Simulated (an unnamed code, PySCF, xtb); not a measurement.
# SO2F2: a search for the lowest isomer, part 2 of 2

Task: start from the formula SO2F2, draw up candidate structures, narrow them down in stages, and characterise the one that lies lowest at 298.15 K.

xtb, the unnamed code and PySCF; isolated molecules. Earlier steps stand in the parts before.

### 13 Frequencies after a tight-binding relaxation (GFN2-xTB)

start.xyz

```xyz
5
c063
F     -0.973947     0.961974    -1.122238
F      1.211823     1.037993    -0.297423
O     -0.523543     0.007900     1.084123
O      0.321005    -1.111475    -1.050760
S     -0.018627     0.030438    -0.255902
```

Started as:

```sh
$ xtb start.xyz --gfn 2 --ohess tight
```

Standard output, shortened:

```text
* xtb version 6.7.1
[...]
          :  # basis functions                  26          :
[...]
          :  # electrons                        32          :
[...]
          :  Hamiltonian                  GFN2-xTB          :
[...]
          :  net charge                          0          :
          :  unpaired electrons                  0          :
[...]
   *** convergence criteria satisfied after 10 iterations ***
[...]
   *** GEOMETRY OPTIMIZATION CONVERGED AFTER 7 ITERATIONS ***
[...]
   *** convergence criteria satisfied after 3 iterations ***
[...]
         ::                     SUMMARY                     ::
         :::::::::::::::::::::::::::::::::::::::::::::::::::::
         :: total energy             -20.874318885581 Eh    ::
         :: gradient norm              0.000624832560 Eh/a0 ::
         :: HOMO-LUMO gap              7.880608285705 eV    ::
         ::.................................................::
         :: SCC energy               -20.943836107935 Eh    ::
         :: -> isotropic ES            0.019183268743 Eh    ::
         :: -> anisotropic ES          0.007518568915 Eh    ::
         :: -> anisotropic XC         -0.006645048547 Eh    ::
         :: -> dispersion             -0.002940471185 Eh    ::
         :: repulsion energy           0.069517222354 Eh    ::
         :: add. restraining           0.000000000000 Eh    ::
         :: total charge              -0.000000000000 e     ::
         :::::::::::::::::::::::::::::::::::::::::::::::::::::
[...]
        16        2.0000           -0.5208694             -14.1736 (HOMO)
        17                         -0.2312624              -6.2930 (LUMO)
[...]
     #   Z          covCN         q      C6AA      α(0)
     1   9 F        0.788    -0.365    13.084     4.273
     2   9 F        0.788    -0.365    13.084     4.273
     3   8 O        0.860    -0.577    25.567     6.779
     4   8 O        0.860    -0.577    25.567     6.779
     5  16 S        3.295     1.884    84.718    15.491
[...]
          | TOTAL ENERGY              -20.874318885581 Eh   |
          | TOTAL ENTHALPY            -20.855209848425 Eh   |
          | TOTAL FREE ENERGY         -20.888385811793 Eh   |
          | GRADIENT NORM               0.000624837232 Eh/α |
[...]
```

### 14 Electronic excitations (TD-PBE0/def2-SVPD)

An in-house driver calls PySCF's response routines at TD-PBE0/def2-SVPD; it has no typed input.

Standard output:

```text
coarse grid: 5968 points
cycle   1  E = -747.0610392807  dE =  1.486e+00  |g| = 1.161e+00  |ddm| = 2.930e+00
cycle   2  E = -746.4513472543  dE =  6.097e-01  |g| = 2.165e+00  |ddm| = 2.839e+00
cycle   3  E = -747.3041558456  dE = -8.528e-01  |g| = 2.546e-01  |ddm| = 1.980e+00
cycle   4  E = -747.3145782882  dE = -1.042e-02  |g| = 8.263e-02  |ddm| = 2.332e-01
cycle   5  E = -747.3156949543  dE = -1.117e-03  |g| = 5.044e-03  |ddm| = 4.873e-02
cycle   6  E = -747.3157001702  dE = -5.216e-06  |g| = 7.304e-04  |ddm| = 4.894e-03
final grid: 57376 points
cycle   7  E = -747.4064690878  dE = -1.541e-05  |g| = 4.859e-03  |ddm| = 2.482e-02
cycle   8  E = -747.4064626063  dE =  6.481e-06  |g| = 7.669e-03  |ddm| = 9.280e-03
cycle   9  E = -747.4064731742  dE = -1.057e-05  |g| = 1.235e-03  |ddm| = 6.364e-03
cycle  10  E = -747.4064734579  dE = -2.837e-07  |g| = 8.967e-05  |ddm| = 1.143e-03
cycle  11  E = -747.4064734587  dE = -7.474e-10  |g| = 6.556e-05  |ddm| = 1.098e-04
cycle  12  E = -747.4064734594  dE = -7.140e-10  |g| = 1.312e-05  |ddm| = 5.261e-05
converged SCF energy = -747.4064734594

Static polarisability (au): isotropic 29.351, principal 27.042 28.870 32.141

Singlet excitations
state   eV       nm        f      main configurations
  1   7.6701    161.6   0.00157   H->L 0.98
  2   8.0105    154.8   0.00000   H-1->L 0.97
  3   8.3308    148.8   0.00000   H->L+1 0.99
  4   9.1665    135.3   0.03148   H-2->L 0.92
  5   9.2168    134.5   0.00867   H-1->L+1 0.65, H->L+2 0.28
  6   9.5401    130.0   0.05248   H-3->L 0.86, H-2->L+1 0.11
  7   9.9053    125.2   0.00000   H-1->L+2 0.89
  8  10.0560    123.3   0.00466   H-3->L+1 0.96

Triplet excitations (Tamm-Dancoff, eV): 7.1422 7.4976 7.9132
```

The roots found:

```
excited state  energy (eV)  strength
            1        7.670    0.0016
            2        8.011    0.0000
            3        8.331    0.0000
            4        9.166    0.0315
            5        9.217    0.0087
            6        9.540    0.0525
            7        9.905    0.0000
            8       10.056    0.0047
```

### 15 NMR shieldings (GIAO PBE0/pcSseg-1)

An in-house driver calls PySCF's response routines at GIAO PBE0/pcSseg-1; it has no typed input.

Standard output:

```text
coarse grid: 5968 points
cycle   1  E = -747.3908418917  dE =  1.516e+00  |g| = 1.239e+00  |ddm| = 2.584e+00
cycle   2  E = -746.7674733978  dE =  6.234e-01  |g| = 2.265e+00  |ddm| = 2.293e+00
cycle   3  E = -747.6511287482  dE = -8.837e-01  |g| = 2.623e-01  |ddm| = 1.568e+00
cycle   4  E = -747.6611138361  dE = -9.985e-03  |g| = 8.956e-02  |ddm| = 1.809e-01
cycle   5  E = -747.6622894010  dE = -1.176e-03  |g| = 6.439e-03  |ddm| = 3.960e-02
cycle   6  E = -747.6622975851  dE = -8.184e-06  |g| = 1.353e-03  |ddm| = 5.802e-03
final grid: 57376 points
cycle   7  E = -747.7260000302  dE = -1.951e-05  |g| = 7.404e-03  |ddm| = 1.329e-02
cycle   8  E = -747.7259857480  dE =  1.428e-05  |g| = 1.163e-02  |ddm| = 9.725e-03
cycle   9  E = -747.7260081330  dE = -2.239e-05  |g| = 1.780e-03  |ddm| = 7.070e-03
cycle  10  E = -747.7260086546  dE = -5.216e-07  |g| = 1.176e-04  |ddm| = 1.219e-03
cycle  11  E = -747.7260086564  dE = -1.734e-09  |g| = 7.381e-05  |ddm| = 9.586e-05
cycle  12  E = -747.7260086571  dE = -7.715e-10  |g| = 1.433e-05  |ddm| = 4.176e-05
converged SCF energy = -747.7260086571

GIAO shielding tensors (ppm)
atom      isotropic    diamagn.    paramagn.     s11        s22        s33       span
  0 F       90.129     473.603    -383.474    -53.944    -29.816    354.148    408.092
  1 F       90.130     474.117    -383.986    -53.943    -29.807    354.141    408.085
  2 O       67.070     396.296    -329.226     -6.052     55.915    151.347    157.399
  3 O       67.064     395.609    -328.545     -6.056     55.911    151.337    157.394
  4 S      170.319    1049.370    -879.052     -8.049      2.655    516.350    524.399
```

Isotropic shieldings, averaged over atoms that the bond graph makes equivalent (absolute, not shifts):

```csv
atoms,shielding (ppm)
"F1, F2",90.1
"O3, O4",67.1
S5,170.3
```

### 16 The cation at the same geometry (PBE0/def2-TZVPD)

input.yaml

```yaml
crystal:
  periodic: [false, false, false]
  atoms:
    - {symbol: F, position_ang: [-0.973947, 0.961974, -1.122238]}
    - {symbol: F, position_ang: [1.211823, 1.037993, -0.297423]}
    - {symbol: O, position_ang: [-0.523543, 0.007900, 1.084123]}
    - {symbol: O, position_ang: [0.321005, -1.111475, -1.050760]}
    - {symbol: S, position_ang: [-0.018627, 0.030438, -0.255902]}
basis:
  gaussian:
    orbitals: def2-TZVPD
hamiltonian:
  xc: {name: PBE0}
total_charge: 1
magnetization:
  spin_polarized: true
  initial_magnetization: 1
```

Started as:

```sh
$ dft run input.yaml --threads 1 --pin off --max-ram 2610MiB --events-out events.jsonl --progress --plain --runs-dir runs
```

Standard output:

```text
Warning: RAYON_NUM_THREADS=1 ignored (pool sized by the plan → 1); use --threads N
[... 2 set-up lines as earlier in the session ...]
  parameter a = 0.25
  parameter kappa = 0.804
  parameter beta = 0.06672455060314922
  exchange = (1 - a)*pbe_x(kappa = kappa, mu = beta*pi^2/3) + a*exact_x
  correlation = pbe_c(beta = beta)
1077 factors; their error is unknown
mean field evaluation 1: about -20332.4011 eV, gradient 5.6e1 eV
mean field evaluation 2: about -20317.8196 eV, gradient 9.1e1 eV
mean field evaluation 4: about -20340.8176 eV, gradient 2.4e0 eV
mean field evaluation 8: about -20340.8445 eV, gradient 8.6e-2 eV
mean field evaluation 16: about -20340.9032 eV, gradient 5.1e-4 eV
mean field evaluation 32: about -20340.8784 eV, gradient 1.9e0 eV
mean field -20340.90321003 eV, -747.5144054094 hartree, gradient 2.3e-5 eV, S^2 0.770688; 4 other end points of the search recorded, 0 dependent functions left out
reference -20340.90323897 eV, -747.5144064728 hartree; 25, 24 occupied and 181, 182 virtual orbitals, 1077 factors
Total energy: -20340.90323897 eV, -747.5144064728 hartree
```

Wall time 93 s (1 thread of AMD EPYC (Zen 3), shared host); peak memory 0.81 GiB.

Difference from the parent: 13.39 eV.

### 17 The anion at the same geometry (PBE0/def2-TZVPD)

Edit input.yaml of step 16 so:

```diff
@@ -11,5 +11,3 @@
     orbitals: def2-TZVPD
-hamiltonian:
-  xc: {name: PBE0}
-total_charge: 1
+total_charge: -1
 magnetization:
@@ -17 +15,5 @@
   initial_magnetization: 1
+hamiltonian:
+  xc: {name: PBE0}
+scf:
+  lower_state_search: "off"
```

Started as:

```sh
$ dft run input.yaml --threads 1 --pin off --max-ram 2610MiB --events-out events.jsonl --progress --plain --runs-dir runs
```

Standard output, shortened:

```text
Warning: RAYON_NUM_THREADS=1 ignored (pool sized by the plan → 1); use --threads N
[... 2 set-up lines as earlier in the session ...]
[...]
1077 factors; their error is unknown
[...]
mean field -20353.78377391 eV, -747.9877574011 hartree, gradient 7.8e-6 eV, S^2 0.751072; 0 other end points of the search recorded, 0 dependent functions left out
reference -20353.78379889 eV, -747.9877583189 hartree; 26, 25 occupied and 180, 181 virtual orbitals, 1077 factors
Total energy: -20353.78379889 eV, -747.9877583189 hartree
Checks for a lower state left out: stability, starts, cluster_reference, orbital_swaps, neighbouring_geometries, increment
```

It took 30 s on 1 thread of AMD EPYC (Zen 3), shared host; peak memory 0.51 GiB.

Parent less the species with the added electron: -0.50 eV. The extra electron isn't bound at this geometry, so the number measures the basis, not the molecule.

### 18 The triplet at the same geometry (PBE0/def2-TZVPD)

Edit input.yaml of step 17 so:

```diff
@@ -11,9 +11,6 @@
     orbitals: def2-TZVPD
-total_charge: -1
 magnetization:
   spin_polarized: true
-  initial_magnetization: 1
+  initial_magnetization: 2
 hamiltonian:
   xc: {name: PBE0}
-scf:
-  lower_state_search: "off"
```

Started as:

```sh
$ dft run input.yaml --threads 1 --pin off --max-ram 2610MiB --events-out events.jsonl --progress --plain --runs-dir runs
```

Standard output, shortened:

```text
Warning: RAYON_NUM_THREADS=1 ignored (pool sized by the plan → 1); use --threads N
[... 7 set-up lines as earlier in the session ...]
1077 factors; their error is unknown
mean field evaluation 1: about -20341.5307 eV, gradient 4.3e1 eV
mean field evaluation 2: about -20332.1895 eV, gradient 6.9e1 eV
mean field evaluation 4: about -20346.9621 eV, gradient 4.7e0 eV
mean field evaluation 8: about -20347.0516 eV, gradient 1.8e-1 eV
mean field evaluation 16: about -20347.1117 eV, gradient 2.1e-3 eV
mean field evaluation 32: about -20346.7956 eV, gradient 4.7e0 eV
mean field -20347.11173276 eV, -747.7425644111 hartree, gradient 1.0e-5 eV, S^2 2.015409; 6 other end points of the search recorded, 0 dependent functions left out
reference -20347.11177387 eV, -747.7425659220 hartree; 26, 24 occupied and 180, 182 virtual orbitals, 1077 factors
Total energy: -20347.11177387 eV, -747.7425659220 hartree
```

It took 1.9 min on 1 thread of AMD EPYC (Zen 3), shared host; peak memory 0.81 GiB.

It lies 7.18 eV above the singlet.

### 19 Stability of the closed-shell solution (PBE0/def2-SVP)

input.py

```python
from pyscf import gto, dft

mol = gto.Mole()
mol.atom = [
    ('F', (-0.973947, 0.961974, -1.122238)),
    ('F', (1.211823, 1.037993, -0.297423)),
    ('O', (-0.523543, 0.007900, 1.084123)),
    ('O', (0.321005, -1.111475, -1.050760)),
    ('S', (-0.018627, 0.030438, -0.255902)),
]
mol.charge = 0
mol.basis = 'def2-svp'
mol.max_memory = 1860
mol.verbose = 3
mol.build()

mf = dft.RKS(mol)
mf.xc = 'pbe0'
mf = mf.density_fit(auxbasis='def2-universal-jkfit')
mf.grids.level = 3
mf.max_cycle = 100
mf.kernel()
if not mf.converged:
    mf = mf.newton().run(mf.mo_coeff, mf.mo_occ)

energy = mf.e_tot
print('E(%s) = %.9f' % ('PBE0', energy))
mo_i, mo_e, stable_i, stable_e = mf.stability(internal=True, external=True, return_status=True)
print('stable: internal', stable_i, 'external', stable_e)
```

Started as:

```sh
$ OMP_NUM_THREADS=1 python input.py
```

Standard output:

```text
converged SCF energy = -747.364549678817
E(PBE0) = -747.364549679
<class 'pyscf.df.df_jk.DFRKS'> wavefunction is stable in the internal stability analysis
<class 'pyscf.df.df_jk.DFRKS'> wavefunction is stable in the real -> complex stability analysis
<class 'pyscf.df.df_jk.DFRKS'> wavefunction is stable in the RHF/RKS -> UHF/UKS stability analysis
stable: internal True external True
```

### 20 Summary of results

| quantity | value |
| --- | --- |
| lowest structure found | O=S(=O)(F)F, singlet, C2v |
| next finalist | [O-][S@+](F)OF, singlet, 83.8 kcal/mol higher in G |
| share at equilibrium, among the finalists | 100.0 % |
| funnel | 17 starts, 10 minima at GFN2-xTB, 6 screening runs (2 of them triplets), 3 relaxed, 3 ranked |
| harmonic wavenumbers, lowest and highest (r2SCAN-D4/def2-SVP) | 349 and 1480 cm⁻¹ |
| rotational constants, same geometry | 0.162, 0.1597, 0.1592 cm⁻¹ |
| dipole moment (PBE0/def2-TZVPD) | 0.77 D |
| HOMO energy (PBE0/def2-TZVPD) | -10.81 eV |
| LUMO energy (PBE0/def2-TZVPD) | -1.23 eV |
| HOMO–LUMO gap (PBE0/def2-TZVPD) | 9.57 eV |
| lowest excitation (TD-PBE0/def2-SVPD) | 7.67 eV (f = 0.002) |
| strongest of the states computed, same level | 9.54 eV (f = 0.052) |
| lowest triplet excitation, same level, Tamm-Dancoff | 7.14 eV |
| vertical ionisation energy | 13.39 eV |
| vertical electron affinity | -0.50 eV (unbound: the value depends on the basis) |
| vertical triplet less singlet | +7.18 eV |

In words: The lowest structure found is `O=S(=O)(F)F`. Among the finalists first place is clear (83.8 kcal/mol); structures outside the list aren't covered. GFN2-xTB, r2SCAN-D4/def2-SVP, r2SCAN-D4/def2-SVP, relaxed, HF/def2-TZVP and MP2/def2-TZVP already put its bonding pattern lowest among the structures in one piece; HF/STO-3G favours the singlet [O][S]([F])[O][F] ‡. A measured dipole moment is 1.12 D (NIST CCCBDB Release 22 (SRD 101), experimental dipoles). The calculated dipole moment of 0.77 D is off by -0.35 D. Lowest found is not proven lowest: the search is finite, and each finalist counts with one conformer.

‡ marks the bonded skeleton alone, with all bonds drawn single: no Lewis structure was assigned that passes a check against the bond lengths.
